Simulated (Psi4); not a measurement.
**PBE/def2-SVP run of H2O2 (hydrogen peroxide)**

What is the energy change on altering one bond length of H2O2 (hydrogen peroxide) at PBE/def2-SVP? 

The results are computed with Psi4 1.11.

### Step 1. The structure to begin with

H2O2: 4 atoms, total charge 0, spin state singlet. SMILES: `OO`. Geometry: relaxed at PBE0-D4/def2-TZVP.

Bond lengths: O1–O2 1.426 Å, O1–H3 0.965 Å, O2–H4 0.965 Å. Angles: O1–O2–H4 101.1°, O2–O1–H3 101.1°.

### Step 2. A single-point energy at PBE/def2-SVP

input.dat

```
memory 1600 MB

molecule {
  O     -0.91991868    -1.09811985     0.05782562
  O      0.09127377     1.37647651     0.39098434
  H      0.35224495    -2.11082408     0.88325799
  H      0.47639996     1.83265640    -1.33206795
  units au
  symmetry c1
}

set globals {
  basis def2-SVP
  reference rks
  puream true
  scf_type pk
  dft_radial_points 99
  dft_spherical_points 590
}

e, wfn = energy("pbe", return_wfn=True)
```

Started as:

```sh
$ psi4 input.dat output.dat -n 1
```

output.dat, shortened:

```text
[...]
  Running in c1 symmetry.
[...]
  Nuclear repulsion =   37.283118750301384
[...]
  Multiplicity = 1
[...]
  Nalpha       = 9
  Nbeta        = 9
[...]
    Number of basis functions: 38
[...]
   @RKS iter   1:  -151.16252328406216   -2.07115e-01   1.38073e-02 ADIIS/DIIS
[...]
   @RKS iter   7:  -151.26909730688129   -1.21201e-08   6.98561e-07 DIIS
[...]
    Orbital Energies [Eh]
    ---------------------
    Doubly Occupied:
       1A    -18.795401     2A    -18.795213     3A     -1.016188
       4A     -0.790665     5A     -0.484248     6A     -0.419271
       7A     -0.355467     8A     -0.248763     9A     -0.207505
[...]
  @RKS Final Energy:  -151.26909730688129
   => Energetics <=
    Nuclear Repulsion Energy =             37.2831187503013837
    One-Electron Energy =                -282.2336464259412878
    Two-Electron Energy =                 111.3988637402325566
    DFT Exchange-Correlation Energy =     -17.7174333714739305
    Empirical Dispersion Energy =           0.0000000000000000
    VV10 Nonlocal Energy =                  0.0000000000000000
    Total Energy =                       -151.2690973068812923
[...]
 Multipole Moments:
 ------------------------------------------------------------------------------------
     Multipole            Electronic (a.u.)      Nuclear  (a.u.)        Total (a.u.)
 ------------------------------------------------------------------------------------
 L = 1.  Multiply by 2.5417464519 to convert [e a0] to [Debye]
 Dipole X            :         -0.1671519            0.7731780            0.6060261
 Dipole Y            :          0.0561102           -0.2596362           -0.2035259
 Dipole Z            :          0.0905254           -0.4187680           -0.3282426
 Magnitude           :                                                    0.7186332
[...]
```

Wall time 3 s (1 thread of Intel Xeon 6975P-C (Granite Rapids), shared host); peak memory 0.45 GiB.

### Step 3. The distorted shape at the same level

h2o2.inp

```
memory 1.6 GB

molecule {
  O     -1.11249311    -1.32622302     0.91940278
  O     -0.10130066     1.14837334     1.25256150
  H      0.15967052    -2.33892725     1.74483515
  H      0.47639996     1.83265640    -1.33206795
  units bohr
  symmetry c1
}

set basis def2-SVP
set puream true
set scf_type pk
set dft_radial_points 99
set dft_spherical_points 590

result = energy("pbe")
print_variables()
```

Started as:

```sh
$ psi4 -n 1 h2o2.inp h2o2.out
```

h2o2.out, shortened:

```text
[...]
  Running in c1 symmetry.
[...]
  Nuclear repulsion =   35.435323826270832
[...]
  Multiplicity = 1
[...]
  Nalpha       = 9
  Nbeta        = 9
[...]
    Number of basis functions: 38
[...]
   @RKS iter   1:  -151.05683390724772   -2.71417e-01   1.46798e-02 ADIIS/DIIS
[...]
   @RKS iter  10:  -151.20060990084772   -4.24947e-09   1.49337e-07 DIIS
[...]
    Orbital Energies [Eh]
    ---------------------
    Doubly Occupied:
       1A    -18.823257     2A    -18.804178     3A     -1.003680
       4A     -0.751041     5A     -0.458284     6A     -0.401592
       7A     -0.357050     8A     -0.246119     9A     -0.207597
[...]
  @RKS Final Energy:  -151.20060990084772
   => Energetics <=
    Nuclear Repulsion Energy =             35.4353238262708317
    One-Electron Energy =                -278.6248132905366219
    Two-Electron Energy =                 109.5531844332263063
    DFT Exchange-Correlation Energy =     -17.5643048698082396
    Empirical Dispersion Energy =           0.0000000000000000
    VV10 Nonlocal Energy =                  0.0000000000000000
    Total Energy =                       -151.2006099008477236
[...]
 Multipole Moments:
 ------------------------------------------------------------------------------------
     Multipole            Electronic (a.u.)      Nuclear  (a.u.)        Total (a.u.)
 ------------------------------------------------------------------------------------
 L = 1.  Multiply by 2.5417464519 to convert [e a0] to [Debye]
 Dipole X            :         -0.3011811            0.8630200            0.5618389
 Dipole Y            :         -0.1515212           -0.1532188           -0.3047401
 Dipole Z            :          0.5478612           -0.8207209           -0.2728597
 Magnitude           :                                                    0.6949690
[...]
```

Run time: 3.6 s. Hardware: 1 thread of Intel Xeon 6975P-C (Granite Rapids), shared host; peak memory 0.45 GiB.

### Step 4. Summary of results

Level: PBE/def2-SVP.

| quantity | value |
| --- | --- |
| first shape: total energy | -151.26910 Eh |
| first shape: dipole moment | 1.83 D |
| first shape: HOMO energy | -5.65 eV |
| first shape: LUMO energy | -0.05 eV |
| first shape: HOMO–LUMO gap | 5.60 eV |
| distorted shape: total energy | -151.20061 Eh |
| distorted shape: dipole moment | 1.77 D |
| distorted shape: HOMO energy | -5.65 eV |
| distorted shape: LUMO energy | -2.75 eV |
| distorted shape: HOMO–LUMO gap | 2.90 eV |
| energy change with the O2–H4 bond stretched from 0.965 to 1.447 Å | 1.864 eV |

What this shows: One bond (distorted shape) is far stretched, which a spin-restricted single reference describes badly; a broken-symmetry solution may lie lower. With the O2–H4 bond stretched from 0.965 to 1.447 Å the energy rises by 1.86 eV (180 kJ/mol). The first shape isn't relaxed at this level, so the change isn't measured from a minimum. A restricted reference can't describe the breaking bond well at this length.
